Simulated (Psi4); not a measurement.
# C2HFN− (SMILES N#C[CH-]F) at B2PLYP/6-311++G(2d,2p) (density fitting, density fitting for correlation, sweep point 8)

Aim: the energy change on altering one bond length of C2HFN− at B2PLYP/6-311++G(2d,2p) (density fitting, density fitting for correlation, sweep point 8), from 2 runs. 

The results are computed with Psi4 1.11.

### Step 1. The structure to begin with

C2HFN−: 5 atoms, total charge -1, spin state singlet. As SMILES, `N#C[CH-]F`. The shape is that of a GFN2-xTB optimisation.

Bond lengths: N1–C2 1.174 Å, C2–C3 1.362 Å, C3–F4 1.446 Å, C3–H5 1.095 Å. Angles: N1–C2–C3 167.9°, C2–C3–F4 116.1°, C2–C3–H5 117.5°, F4–C3–H5 107.4°.

### Step 2. A single-point energy at B2PLYP/6-311++G(2d,2p) (density fitting, density fitting for correlation, sweep point 8)

File input.dat:

```
memory 1600 MB

molecule mol {
  -1 1
  N     -1.23514389    -2.06590529     2.92387875
  C     -0.50442459    -0.88554456     1.19332425
  C      0.62986461     0.74944648    -0.43879441
  F     -1.04159814     2.19177995    -2.04751826
  H      2.15130201     0.01024232    -1.63089034
  units bohr
  symmetry c1
}

set globals {
  basis                6-311++G(2d,2p)
  reference            rks
  puream               true
  scf_type             df
  dft_radial_points    99
  dft_spherical_points 590
  num_frozen_docc      4
}

energy("b2plyp")
print_variables()
```

Launch:

```
$ psi4 -n 1 input.dat output.dat
```

output.dat:

```text
[...]
  Running in c1 symmetry.
[...]
  Nuclear repulsion =   90.997173911360036
[...]
  Multiplicity = 1
[...]
  Nalpha       = 15
  Nbeta        = 15
[...]
    Number of basis functions: 118
[...]
   @DF-RKS iter   1:  -230.83713920141278   -8.14900e-01   5.33102e-03 ADIIS/DIIS
[...]
   @DF-RKS iter  10:  -231.03886195320865   -3.66845e-08   4.28457e-07 DIIS
[...]
    Orbital Energies [Eh]
    ---------------------
    Doubly Occupied:
       1A    -25.136564     2A    -14.611817     3A    -10.450772
       4A    -10.441616     5A     -1.136473     6A     -0.816389
       7A     -0.620351     8A     -0.404820     9A     -0.361254
      10A     -0.320839    11A     -0.265041    12A     -0.235847
      13A     -0.206480    14A     -0.179275    15A     -0.027936
[...]
  @DF-RKS Final Energy:  -231.03886195320865
   => Energetics <=
    Nuclear Repulsion Energy =             90.9971739113600364
    One-Electron Energy =                -503.7333140102824132
    Two-Electron Energy =                 195.4635109252702705
    DFT Exchange-Correlation Energy =     -13.7662327795565655
    Empirical Dispersion Energy =           0.0000000000000000
    VV10 Nonlocal Energy =                  0.0000000000000000
    Total Energy =                       -231.0388619532086523
[...]
 Multipole Moments:
 ------------------------------------------------------------------------------------
     Multipole            Electronic (a.u.)      Nuclear  (a.u.)        Total (a.u.)
 ------------------------------------------------------------------------------------
 L = 1.  Multiply by 2.5417464519 to convert [e a0] to [Debye]
 Dipole X            :         -1.4570801            1.5864210            0.1293409
 Dipole Y            :          1.3193123           -1.0849946            0.2343178
 Dipole Z            :         -1.2276294            0.2093241           -1.0183053
 Magnitude           :                                                    1.0528911
[...]
```

It took 9.6 s on 1 thread of Intel Xeon Platinum 8488C (Sapphire Rapids), shared host; peak memory 1.1 GiB.

### Step 3. The distorted shape

File job.dat:

```
memory 1.6 GB

molecule molecule1 {
  -1 1
  N     -1.99587015    -1.69629943     3.51993238
  C     -1.26515085    -0.51593870     1.78937789
  C     -0.13086164     1.11905235     0.15725923
  F     -1.80232440     2.56138581    -1.45146462
  H      2.15130201     0.01024232    -1.63089034
  units bohr
  symmetry c1
}

set {
  basis                6-311++G(2d,2p)
  reference            rks
  puream               true
  scf_type             df
  dft_radial_points    99
  dft_spherical_points 590
  num_frozen_docc      4
}

result, w = energy("b2plyp", return_wfn=True)
```

Launch:

```
$ psi4 -i job.dat -o job.out -n 1
```

job.out:

```text
[...]
  Running in c1 symmetry.
[...]
  Nuclear repulsion =   89.220645314056526
[...]
  Multiplicity = 1
[...]
  Nalpha       = 15
  Nbeta        = 15
[...]
    Number of basis functions: 118
[...]
   @DF-RKS iter   1:  -230.67732542267291   -8.12276e-01   5.87702e-03 DIIS/ADIIS
[...]
   @DF-RKS iter  11:  -230.95942492885911   -4.82974e-08   5.47931e-07 DIIS
[...]
    Orbital Energies [Eh]
    ---------------------
    Doubly Occupied:
       1A    -25.158422     2A    -14.630923     3A    -10.504225
       4A    -10.458552     5A     -1.154533     6A     -0.832659
       7A     -0.622881     8A     -0.410314     9A     -0.343533
      10A     -0.337177    11A     -0.261297    12A     -0.227149
      13A     -0.217595    14A     -0.172695    15A     -0.040823
[...]
  @DF-RKS Final Energy:  -230.95942492885911
   => Energetics <=
    Nuclear Repulsion Energy =             89.2206453140565259
    One-Electron Energy =                -499.7550705794623127
    Two-Electron Energy =                 193.2717924902340485
    DFT Exchange-Correlation Energy =     -13.6967921536873813
    Empirical Dispersion Energy =           0.0000000000000000
    VV10 Nonlocal Energy =                  0.0000000000000000
    Total Energy =                       -230.9594249288591072
[...]
 Multipole Moments:
 ------------------------------------------------------------------------------------
     Multipole            Electronic (a.u.)      Nuclear  (a.u.)        Total (a.u.)
 ------------------------------------------------------------------------------------
 L = 1.  Multiply by 2.5417464519 to convert [e a0] to [Debye]
 Dipole X            :         -2.2855283            1.9638693           -0.3216590
 Dipole Y            :          1.6060252           -1.2683813            0.3376439
 Dipole Z            :         -0.5532861           -0.0864188           -0.6397049
 Magnitude           :                                                    0.7916377
[...]
```

Wall time 9.9 s (1 thread of Intel Xeon Platinum 8488C (Sapphire Rapids), shared host); peak memory 1 GiB.

### Step 4. Results

Level: B2PLYP/6-311++G(2d,2p) (density fitting, density fitting for correlation, sweep point 8), 4 core orbitals frozen.

```
                                                              quantity          value
                                             first shape: total energy  -231.27272 Eh
                        first shape: HOMO energy (SCF part's orbitals)       -0.76 eV
                        first shape: LUMO energy (SCF part's orbitals)        4.08 eV
    first shape: HOMO–LUMO gap (to an unbound level, set by the basis)        4.84 eV
                                         distorted shape: total energy  -231.19886 Eh
                    distorted shape: HOMO energy (SCF part's orbitals)       -1.11 eV
                    distorted shape: LUMO energy (SCF part's orbitals)        3.95 eV
distorted shape: HOMO–LUMO gap (to an unbound level, set by the basis)        5.06 eV
     energy change with the C3–H5 bond stretched from 1.095 to 1.643 Å       2.010 eV
```

In words: With the C3–H5 bond stretched from 1.095 to 1.643 Å the energy rises by 2.01 eV (194 kJ/mol). The first shape isn't relaxed at this level, so the change isn't measured from a minimum.
